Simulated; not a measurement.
Reaction: H2O2 (hydrogen peroxide, SMILES OO) → H2O2+ (parent SMILES OO, doublet) + e-
Each species at its own B3LYP-D3(BJ)/def2-TZVP minimum.

Total energies in hartree. Radicals and triplets start from unrestricted determinants; spin-orbit coupling is neglected. Correlated methods leave the cores frozen. No relativity.

```csv
species,HF/cc-pVTZ,CCSD(T)/cc-pVTZ,HF/cc-pVQZ,CCSD(T)/cc-pVQZ,CCSDT(Q)/cc-pVTZ
1: H2O2 (SMILES OO),-150.83573,-151.35850,-150.84801,-151.40811,-151.35976
"2: H2O2+ (parent SMILES OO, doublet)",-150.48237,-150.97660,-150.49431,-151.02093,-150.97822
```

### Question
Work out the adiabatic ionisation energy (0 K, harmonic B3LYP-D3(BJ) zero-point energies) in eV: take Hartree-Fock from cc-pVQZ, extrapolate the CCSD(T) correlation energy as X^-3 (X = 3, 4), and add CCSDT(Q) - CCSD(T) in cc-pVTZ. The further terms named in the bracket sum to +0.00061 hartree. 1 hartree = 27.211 eV.

### Answer

Species 1: correlation (64·(-0.56010) - 27·(-0.52277))/37 = -0.58734; step -0.00126; E1 = -150.84801 + (-0.58734) + (-0.00126) = -151.43661
Species 2: correlation (64·(-0.52662) - 27·(-0.49423))/37 = -0.55026; step -0.00162; E2 = -150.49431 + (-0.55026) + (-0.00162) = -151.04619
-1·E1 +1·E2 +0.00061 = 0.39103 hartree = 10.64 eV. Measured: 10.58 eV (CCCBDB table in ASE). The composite differs from it by +0.06 eV; core, relativistic and spin-orbit terms are not in it.
